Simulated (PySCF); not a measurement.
PySCF input file for C₂H₄O₂, SMILES OC(C)=O (connectivity only; charge and spin as stated), charge +1, multiplicity 2, B3LYP/def2-TZVPD. The structure is a stationary point at PBE0-D3(BJ)/def2-SVP. The spin state was assumed, not searched. The values are those of a single conformer.

```python
import numpy as np
from pyscf import gto, scf, dft, lo
from pyscf.data import radii
from pyscf.prop.polarizability import uks as pol

mol = gto.M(
    atom='''
    C     0.31237312    1.34875136    0.00000000
    C    -0.05074947   -0.08776659    0.00000000
    O     0.85245608   -0.98947320   -0.00000000
    O    -1.27301952   -0.34806622    0.00000000
    H    -0.56950578    2.00469808   -0.00000001
    H     0.91909579    1.52139158    0.90721292
    H     0.91909579    1.52139158   -0.90721293
    H     0.52607979   -1.91307443   -0.00000000
    ''',
    basis='def2-TZVPD',
    charge=1,
    spin=1,
    max_memory=1600,
    verbose=4,
)
mf = dft.UKS(mol, xc='b3lyp').density_fit(auxbasis='def2-universal-jkfit')
mf.grids.level = 3
mf.conv_tol = 1e-10
mf.max_cycle = 100
mf.kernel()
fine, coarse = mf.grids, dft.Grids(mol).set(level=1).build(with_non0tab=True)
for _ in range(3):  # follow internal instabilities
    mf.grids = coarse
    mo, _, stable, _ = mf.stability(return_status=True, nroots=4)
    mf.grids = fine
    if stable:
        break
    mf.kernel(mf.make_rdm1(mo, mf.mo_occ))
mf.analyze()

# [left out here: the lines that compute and print the populations, bond orders and multipoles]
```

Program output:

```
PySCF version 2.14.0

[INPUT] verbose = 4
[INPUT] num. atoms = 8
[INPUT] num. electrons = 31
[INPUT] charge = 1
[INPUT] spin (= nelec alpha-beta = 2S) = 1
[INPUT] symmetry False subgroup None
[INPUT] Mole.unit = angstrom
[INPUT] Symbol           X                Y                Z      unit          X                Y                Z       unit  Magmom
[INPUT]  1 C      0.312373120000   1.348751360000   0.000000000000 AA    0.590299645476   2.548770680535   0.000000000000 Bohr   0.0
[INPUT]  2 C     -0.050749470000  -0.087766590000   0.000000000000 AA   -0.095902599267  -0.165854817987   0.000000000000 Bohr   0.0
[INPUT]  3 O      0.852456080000  -0.989473200000   0.000000000000 AA    1.610908524420  -1.869833355597   0.000000000000 Bohr   0.0
[INPUT]  4 O     -1.273019520000  -0.348066220000   0.000000000000 AA   -2.405658244025  -0.657749829013   0.000000000000 Bohr   0.0
[INPUT]  5 H     -0.569505780000   2.004698080000  -0.000000010000 AA   -1.076209950557   3.788330333641  -0.000000018897 Bohr   0.0
[INPUT]  6 H      0.919095790000   1.521391580000   0.907212920000 AA    1.736839325341   2.875013414419   1.714383955467 Bohr   0.0
[INPUT]  7 H      0.919095790000   1.521391580000  -0.907212930000 AA    1.736839325341   2.875013414419  -1.714383974364 Bohr   0.0
[INPUT]  8 H      0.526079790000  -1.913074430000   0.000000000000 AA    0.994146722769  -3.615186728608   0.000000000000 Bohr   0.0

nuclear repulsion = 122.018700959267
number of shells = 74
number of NR pGTOs = 258
number of NR cGTOs = 190
basis = def2-TZVPD
ecp = {}


[settings echo left out]
init E= -229.646541574853
  alpha nocc = 16  HOMO = -0.370219227478248  LUMO = -0.0670189237950822
  beta  nocc = 15  HOMO = -0.421302161343288  LUMO = -0.370219227478248

WARN: HOMO -0.370219227478248 >= LUMO -0.370219227478248

cycle= 1 E= -228.692834890343  delta_E= 0.954  |g|= 0.526  |ddm|= 1.59
  alpha nocc = 16  HOMO = -0.578501552779923  LUMO = -0.328696794371659
[...]
spin_pop of  6 H 2s        0.00009
spin_pop of  6 H 3s        0.00006
spin_pop of  6 H 2px      -0.00001
spin_pop of  6 H 2py      -0.00001
spin_pop of  6 H 2pz       0.00005
spin_pop of  6 H 3px       0.00002
spin_pop of  6 H 3py       0.00002
spin_pop of  6 H 3pz       0.00001
spin_pop of  7 H 1s       -0.00065
spin_pop of  7 H 2s        0.00003
spin_pop of  7 H 3s        0.00003
spin_pop of  7 H 2px      -0.00005
spin_pop of  7 H 2py       0.00001
spin_pop of  7 H 2pz      -0.00002
spin_pop of  7 H 3px       0.00008
spin_pop of  7 H 3py       0.00001
spin_pop of  7 H 3pz       0.00000
 ** Mulliken Spin Density (per atom)  **
spin density of  0 C =      0.09556
spin density of  1 C =     -0.04398
spin density of  2 O =      0.04450
spin density of  3 O =      0.88037
spin density of  4 H =      0.00398
spin density of  5 H =      0.01006
spin density of  6 H =      0.01006
spin density of  7 H =     -0.00056
 ** Mulliken pop alpha/beta on meta-lowdin orthogonal AOs **
 ** Mulliken pop       alpha | beta **
pop of  0 C 1s        0.99994 | 0.99994
pop of  0 C 2s        0.52371 | 0.51900
pop of  0 C 3s        0.00154 | 0.00148
pop of  0 C 4s        0.00073 | 0.00073
pop of  0 C 5s        0.00008 | 0.00007
pop of  0 C 6s        0.00008 | 0.00008
pop of  0 C 2px       0.59496 | 0.54215
pop of  0 C 2py       0.49366 | 0.45553
pop of  0 C 2pz       0.58365 | 0.58482
pop of  0 C 3px       0.00202 | 0.00182
pop of  0 C 3py       0.00239 | 0.00224
pop of  0 C 3pz       0.00144 | 0.00138
pop of  0 C 4px       0.00025 | 0.00020
pop of  0 C 4py       0.00044 | 0.00046
pop of  0 C 4pz       0.00024 | 0.00023
pop of  0 C 3dxy      0.00075 | 0.00080
pop of  0 C 3dyz      0.00014 | 0.00013
pop of  0 C 3dz^2     0.00087 | 0.00088
pop of  0 C 3dxz      0.00086 | 0.00087
pop of  0 C 3dx2-y2    0.00138 | 0.00096
pop of  0 C 4dxy      0.00074 | 0.00078
pop of  0 C 4dyz      0.00028 | 0.00028
pop of  0 C 4dz^2     0.00014 | 0.00011
pop of  0 C 4dxz      0.00023 | 0.00023
pop of  0 C 4dx2-y2    0.00021 | 0.00020
pop of  0 C 5dxy      0.00031 | 0.00027
pop of  0 C 5dyz      0.00020 | 0.00019
pop of  0 C 5dz^2     0.00015 | 0.00014
pop of  0 C 5dxz      0.00015 | 0.00013
pop of  0 C 5dx2-y2    0.00030 | 0.00025
pop of  0 C 4f-3      0.00037 | 0.00031
pop of  0 C 4f-2      0.00004 | 0.00004
pop of  0 C 4f-1      0.00008 | 0.00008
pop of  0 C 4f+0      0.00000 | 0.00000
pop of  0 C 4f+1      0.00076 | 0.00075
pop of  0 C 4f+2      0.00001 | 0.00002
pop of  0 C 4f+3      0.00017 | 0.00016
pop of  1 C 1s        0.99995 | 0.99995
pop of  1 C 2s        0.43311 | 0.43559
pop of  1 C 3s        0.00382 | 0.00382
pop of  1 C 4s        0.00102 | 0.00096
pop of  1 C 5s        0.00055 | 0.00051
pop of  1 C 6s        0.00019 | 0.00018
pop of  1 C 2px       0.38852 | 0.39772
pop of  1 C 2py       0.47914 | 0.49309
pop of  1 C 2pz       0.33789 | 0.35881
pop of  1 C 3px       0.00537 | 0.00559
pop of  1 C 3py       0.00313 | 0.00263
pop of  1 C 3pz       0.00275 | 0.00261
pop of  1 C 4px       0.00156 | 0.00145
pop of  1 C 4py       0.00091 | 0.00063
pop of  1 C 4pz       0.00018 | 0.00018
pop of  1 C 3dxy      0.00151 | 0.00088
pop of  1 C 3dyz      0.00100 | 0.00102
pop of  1 C 3dz^2     0.00104 | 0.00100
pop of  1 C 3dxz      0.00239 | 0.00282
pop of  1 C 3dx2-y2    0.00165 | 0.00151
pop of  1 C 4dxy      0.00089 | 0.00048
pop of  1 C 4dyz      0.00024 | 0.00023
pop of  1 C 4dz^2     0.00004 | 0.00004
pop of  1 C 4dxz      0.00031 | 0.00022
pop of  1 C 4dx2-y2    0.00077 | 0.00063
pop of  1 C 5dxy      0.00075 | 0.00054
pop of  1 C 5dyz      0.00029 | 0.00028
pop of  1 C 5dz^2     0.00022 | 0.00020
pop of  1 C 5dxz      0.00033 | 0.00024
pop of  1 C 5dx2-y2    0.00043 | 0.00036
pop of  1 C 4f-3      0.00041 | 0.00032
pop of  1 C 4f-2      0.00002 | 0.00002
pop of  1 C 4f-1      0.00046 | 0.00046
pop of  1 C 4f+0      0.00040 | 0.00039
pop of  1 C 4f+1      0.00043 | 0.00039
pop of  1 C 4f+2      0.00004 | 0.00004
pop of  1 C 4f+3      0.00050 | 0.00042
pop of  2 O 1s        0.99997 | 0.99997
pop of  2 O 2s        0.78671 | 0.78783
pop of  2 O 3s        0.00158 | 0.00165
pop of  2 O 4s        0.00056 | 0.00055
pop of  2 O 5s        0.00052 | 0.00052
pop of  2 O 6s        0.00024 | 0.00021
pop of  2 O 2px       0.84149 | 0.79374
pop of  2 O 2py       0.67286 | 0.66799
pop of  2 O 2pz       0.84737 | 0.85461
pop of  2 O 3px       0.00178 | 0.00170
pop of  2 O 3py       0.00345 | 0.00344
pop of  2 O 3pz       0.00127 | 0.00133
pop of  2 O 4px       0.00031 | 0.00035
pop of  2 O 4py       0.00045 | 0.00039
pop of  2 O 4pz       0.00025 | 0.00026
pop of  2 O 5px       0.00020 | 0.00015
pop of  2 O 5py       0.00023 | 0.00025
pop of  2 O 5pz       0.00008 | 0.00008
pop of  2 O 3dxy      0.00341 | 0.00330
pop of  2 O 3dyz      0.00004 | 0.00004
pop of  2 O 3dz^2     0.00204 | 0.00200
pop of  2 O 3dxz      0.00177 | 0.00173
pop of  2 O 3dx2-y2    0.00110 | 0.00114
pop of  2 O 4dxy      0.00027 | 0.00026
pop of  2 O 4dyz      0.00009 | 0.00009
pop of  2 O 4dz^2     0.00037 | 0.00039
pop of  2 O 4dxz      0.00011 | 0.00011
pop of  2 O 4dx2-y2    0.00050 | 0.00048
pop of  2 O 5dxy      0.00007 | 0.00006
pop of  2 O 5dyz      0.00012 | 0.00012
pop of  2 O 5dz^2     0.00013 | 0.00014
pop of  2 O 5dxz      0.00005 | 0.00005
pop of  2 O 5dx2-y2    0.00045 | 0.00043
pop of  2 O 4f-3      0.00019 | 0.00018
pop of  2 O 4f-2      0.00003 | 0.00003
pop of  2 O 4f-1      0.00017 | 0.00017
pop of  2 O 4f+0      0.00009 | 0.00009
pop of  2 O 4f+1      0.00011 | 0.00010
pop of  2 O 4f+2      0.00002 | 0.00002
pop of  2 O 4f+3      0.00020 | 0.00018
pop of  3 O 1s        0.99997 | 0.99998
pop of  3 O 2s        0.87485 | 0.86247
pop of  3 O 3s        0.00245 | 0.00273
pop of  3 O 4s        0.00014 | 0.00013
pop of  3 O 5s        0.00047 | 0.00045
pop of  3 O 6s        0.00027 | 0.00027
pop of  3 O 2px       0.75274 | 0.72822
pop of  3 O 2py       0.95470 | 0.14465
pop of  3 O 2pz       0.83503 | 0.80547
pop of  3 O 3px       0.00169 | 0.00128
pop of  3 O 3py       0.00284 | 0.00154
pop of  3 O 3pz       0.00208 | 0.00169
pop of  3 O 4px       0.00030 | 0.00027
pop of  3 O 4py       0.00040 | 0.00035
pop of  3 O 4pz       0.00011 | 0.00015
pop of  3 O 5px       0.00022 | 0.00024
pop of  3 O 5py       0.00027 | 0.00019
pop of  3 O 5pz       0.00003 | 0.00005
pop of  3 O 3dxy      0.00221 | 0.00081
pop of  3 O 3dyz      0.00013 | 0.00012
pop of  3 O 3dz^2     0.00150 | 0.00139
pop of  3 O 3dxz      0.00200 | 0.00196
pop of  3 O 3dx2-y2    0.00378 | 0.00355
pop of  3 O 4dxy      0.00039 | 0.00016
pop of  3 O 4dyz      0.00005 | 0.00005
pop of  3 O 4dz^2     0.00033 | 0.00035
pop of  3 O 4dxz      0.00010 | 0.00008
pop of  3 O 4dx2-y2    0.00053 | 0.00044
pop of  3 O 5dxy      0.00007 | 0.00008
pop of  3 O 5dyz      0.00003 | 0.00003
pop of  3 O 5dz^2     0.00009 | 0.00009
pop of  3 O 5dxz      0.00010 | 0.00013
pop of  3 O 5dx2-y2    0.00009 | 0.00008
pop of  3 O 4f-3      0.00006 | 0.00009
pop of  3 O 4f-2      0.00001 | 0.00002
pop of  3 O 4f-1      0.00004 | 0.00001
pop of  3 O 4f+0      0.00008 | 0.00003
pop of  3 O 4f+1      0.00014 | 0.00011
pop of  3 O 4f+2      0.00002 | 0.00007
pop of  3 O 4f+3      0.00009 | 0.00020
pop of  4 H 1s        0.39911 | 0.39556
pop of  4 H 2s        0.00274 | 0.00261
pop of  4 H 3s        0.00169 | 0.00160
pop of  4 H 2px       0.00033 | 0.00028
pop of  4 H 2py       0.00077 | 0.00073
pop of  4 H 2pz       0.00017 | 0.00016
pop of  4 H 3px       0.00030 | 0.00025
pop of  4 H 3py       0.00050 | 0.00046
pop of  4 H 3pz       0.00051 | 0.00049
pop of  5 H 1s        0.39536 | 0.38553
pop of  5 H 2s        0.00269 | 0.00260
pop of  5 H 3s        0.00165 | 0.00160
pop of  5 H 2px       0.00032 | 0.00033
pop of  5 H 2py       0.00038 | 0.00038
pop of  5 H 2pz       0.00047 | 0.00042
pop of  5 H 3px       0.00040 | 0.00038
pop of  5 H 3py       0.00065 | 0.00063
pop of  5 H 3pz       0.00024 | 0.00023
pop of  6 H 1s        0.39536 | 0.38553
pop of  6 H 2s        0.00269 | 0.00260
pop of  6 H 3s        0.00165 | 0.00160
pop of  6 H 2px       0.00032 | 0.00033
pop of  6 H 2py       0.00038 | 0.00038
pop of  6 H 2pz       0.00047 | 0.00042
pop of  6 H 3px       0.00040 | 0.00038
pop of  6 H 3py       0.00065 | 0.00063
pop of  6 H 3pz       0.00024 | 0.00023
pop of  7 H 1s        0.28160 | 0.28224
pop of  7 H 2s        0.00415 | 0.00412
pop of  7 H 3s        0.00347 | 0.00344
pop of  7 H 2px       0.00060 | 0.00065
pop of  7 H 2py       0.00114 | 0.00113
pop of  7 H 2pz       0.00035 | 0.00037
pop of  7 H 3px       0.00076 | 0.00068
pop of  7 H 3py       0.00044 | 0.00043
pop of  7 H 3pz       0.00051 | 0.00051
In total            16.00000 | 15.00000
 [note: PySCF takes these on meta-Lowdin orbitals]
 ** Mulliken atomic charges   ( Nelec_alpha | Nelec_beta ) **
charge of  0C =     -0.33098  (     3.21327      3.11771 )
charge of  1C =      0.61155  (     2.67223      2.71621 )
charge of  2O =     -0.29675  (     4.17063      4.12613 )
charge of  3O =     -0.00042  (     4.44040      3.56002 )
charge of  4H =      0.19173  (     0.40612      0.40214 )
charge of  5H =      0.20573  (     0.40216      0.39210 )
charge of  6H =      0.20573  (     0.40216      0.39210 )
charge of  7H =      0.41341  (     0.29302      0.29358 )

WARN: System has nonzero charge 1; the dipole moment is origin-dependent.
Location of origin: [0. 0. 0.]

Dipole moment(X, Y, Z, Debye):  0.63399, -0.13195, -0.00000
Mulliken charges [-0.7465  0.7006 -0.2773 -0.0601  0.3521  0.3169  0.3169  0.3975] spin [ 0.0772 -0.0545  0.0511  0.8818  0.0171  0.0114  0.0114  0.0044]
lowdin charges [ 0.1086 -0.4307  0.2848  0.4121  0.1306  0.1472  0.1472  0.2002] spin [0.0852 0.0621 0.0453 0.7759 0.0057 0.0121 0.0121 0.0014]
meta_lowdin charges [-3.310e-01  6.116e-01 -2.968e-01 -4.000e-04  1.917e-01  2.057e-01
  2.057e-01  4.134e-01] spin [ 9.560e-02 -4.400e-02  4.450e-02  8.804e-01  4.000e-03  1.010e-02
  1.010e-02 -6.000e-04]
bond order C1-C2: Mayer 0.838, Wiberg (Lowdin) 1.248
bond order C1-O3: Mayer 0.026, Wiberg (Lowdin) 0.293
bond order C2-O3: Mayer 1.299, Wiberg (Lowdin) 2.102
bond order C1-O4: Mayer 0.097, Wiberg (Lowdin) 0.391
bond order C2-O4: Mayer 1.326, Wiberg (Lowdin) 2.313
bond order O3-O4: Mayer 0.093, Wiberg (Lowdin) 0.456
bond order C1-H5: Mayer 0.915, Wiberg (Lowdin) 0.819
bond order C2-H5: Mayer -0.029, Wiberg (Lowdin) 0.163
bond order C1-H6: Mayer 0.855, Wiberg (Lowdin) 0.790
bond order C2-H6: Mayer 0.033, Wiberg (Lowdin) 0.181
bond order C1-H7: Mayer 0.855, Wiberg (Lowdin) 0.790
bond order C2-H7: Mayer 0.033, Wiberg (Lowdin) 0.181
bond order C2-H8: Mayer 0.046, Wiberg (Lowdin) 0.180
bond order O3-H8: Mayer 0.781, Wiberg (Lowdin) 0.976
dipole / D [ 0.634  -0.1319 -0.    ] traceless quadrupole (Buckingham) / D A [[-6.1521  0.2222  0.    ]
 [ 0.2222 11.6614 -0.    ]
 [ 0.     -0.     -5.5093]]
ESP charges [-0.5612  0.6375 -0.368  -0.0264  0.2659  0.2758  0.2758  0.5007]
Isotropic polarizability 30.9051707471
Polarizability anisotropy 14.0021622972
```

The calculation finished and met its thresholds. The polarizabilities are in bohr³. The printed anisotropy is formed from the diagonal elements alone (32.83, 37.85, 22.03); it leaves out the xy element of 2.64 in this frame, so the rotation-invariant anisotropy is somewhat larger.

Cost: around 3 core-minutes (rough).
